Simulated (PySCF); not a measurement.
# SiH3 (silyl radical): USVWN5/6-31G

What is the energy change on altering one bond length of SiH3 (silyl radical) at USVWN5/6-31G? Input form: a Python script.

The calculation is run with PySCF 2.14.0.

9 further runs of the same task are left out: 2 that didn't finish, 7 set aside as unsound or not needed.

## 1. The structure to begin with

The species is SiH3 (4 atoms), meant as a doublet with charge 0. As SMILES, `[SiH3]`. The shape is that of a PBE0-D4/def2-TZVP optimisation.

Bond lengths: Si1–H2 1.486 Å, Si1–H3 1.486 Å, Si1–H4 1.486 Å. Angles: H2–Si1–H3 111.2°, H2–Si1–H4 111.2°, H3–Si1–H4 111.2°.

## 2. A single-point energy at USVWN5/6-31G

The input, job.py:

```python
from pyscf import gto, dft

mol = gto.Mole()
mol.atom = '''
Si     0.555164    -0.050834    -0.309972
H      1.056640     1.257235     2.123863
H     -0.423374    -2.648735     0.113629
H     -1.188430     1.442333    -1.927502
'''
mol.verbose = 4
mol.basis = '6-31g'
mol.max_memory = 1860
mol.unit = 'bohr'
mol.spin = 1
mol.build()

calc0 = dft.UKS(mol)
calc0.xc = 'svwn'
calc0.conv_tol = 1e-10
calc0.grids.level = 5
calc0.kernel()
if not calc0.converged:
    calc0 = calc0.newton().run(calc0.mo_coeff, calc0.mo_occ)

etot = calc0.e_tot
print('Final energy', etot)
```

Started as:

```
$ OMP_NUM_THREADS=1 python job.py
```

Output:

```text
PySCF version 2.14.0

[INPUT] num. atoms = 4
[INPUT] num. electrons = 17
[INPUT] charge = 0
[INPUT] spin (= nelec alpha-beta = 2S) = 1
[INPUT] symmetry False subgroup None
[INPUT] Mole.unit = bohr
[INPUT] Symbol           X                Y                Z      unit          X                Y                Z       unit  Magmom
[INPUT]  1 Si     0.293780137123  -0.026900194340  -0.164030118423 AA    0.555164000000  -0.050834000000  -0.309972000000 Bohr   0.0
[INPUT]  2 H      0.559149808147   0.665300110771   1.123899898716 AA    1.056640000000   1.257235000000   2.123863000000 Bohr   0.0
[INPUT]  3 H     -0.224039872496  -1.401650199766   0.060129877300 AA   -0.423374000000  -2.648735000000   0.113629000000 Bohr   0.0
[INPUT]  4 H     -0.628890072774   0.763249754158  -1.019990132403 AA   -1.188430000000   1.442333000000  -1.927502000000 Bohr   0.0

[... 76 lines left out ...]
converged SCF energy = -289.982099064572  <S^2> = 0.75113415  2S+1 = 2.0011338
Final energy -289.9820990645718
```

Run time: 1.9 s. Hardware: 1 thread of Arm Neoverse V1, shared host; peak memory 0.13 GiB.

## 3. The distorted shape, same level

The input, job.py:

```python
from pyscf import gto, dft

molecule = gto.Mole()
molecule.atom = '''
Si       0.755137      -0.421994       0.263970
H        1.020507       0.270206       1.551900
H        0.237317      -1.796744       0.488130
H       -0.628890       0.763250      -1.019990
'''
molecule.basis = '6-31g'
molecule.verbose = 3
molecule.max_memory = 1860
molecule.spin = 1
molecule.build()

calc0 = dft.UKS(molecule)
calc0.xc = 'svwn'
calc0.conv_tol = 1e-10
calc0.grids.level = 5
calc0.kernel()
if not calc0.converged:
    calc0 = calc0.newton().run(calc0.mo_coeff, calc0.mo_occ)

e_final = calc0.e_tot
print('E = %.10f Eh' % e_final)
```

Started as:

```
$ OMP_NUM_THREADS=1 python job.py
```

Output:

```text
converged SCF energy = -289.921452682564  <S^2> = 0.75098279  2S+1 = 2.0009826
E = -289.9214526826 Eh
```

Run time: 2.1 s. Hardware: 1 thread of Arm Neoverse V1, shared host; peak memory 0.13 GiB.

## 4. What came out

Level: USVWN5/6-31G.

| quantity | value |
| --- | --- |
| first shape: total energy | -289.98210 Eh |
| first shape: dipole moment | 0.17 D |
| first shape: HOMO energy (highest over α and β) | -5.19 eV |
| first shape: LUMO energy (lowest over α and β) | -3.89 eV |
| first shape: ⟨S²⟩ | 0.751 |
| distorted shape: total energy | -289.92145 Eh |
| distorted shape: dipole moment | 1.02 D |
| distorted shape: HOMO energy (highest over α and β) | -5.41 eV |
| distorted shape: LUMO energy (lowest over α and β) | -4.23 eV |
| distorted shape: ⟨S²⟩ | 0.751 |
| energy change with the Si1–H4 bond stretched from 1.486 to 2.229 Å | 1.650 eV |

With the Si1–H4 bond stretched from 1.486 to 2.229 Å the energy rises by 1.65 eV (38 kcal/mol). The first shape isn't relaxed at this level, so the change isn't measured from a minimum. Mulliken charges (first shape) run from -0.04 on H2 to +0.12 on Si1. Mulliken charges (distorted shape) run from -0.04 on H2 to +0.12 on Si1.
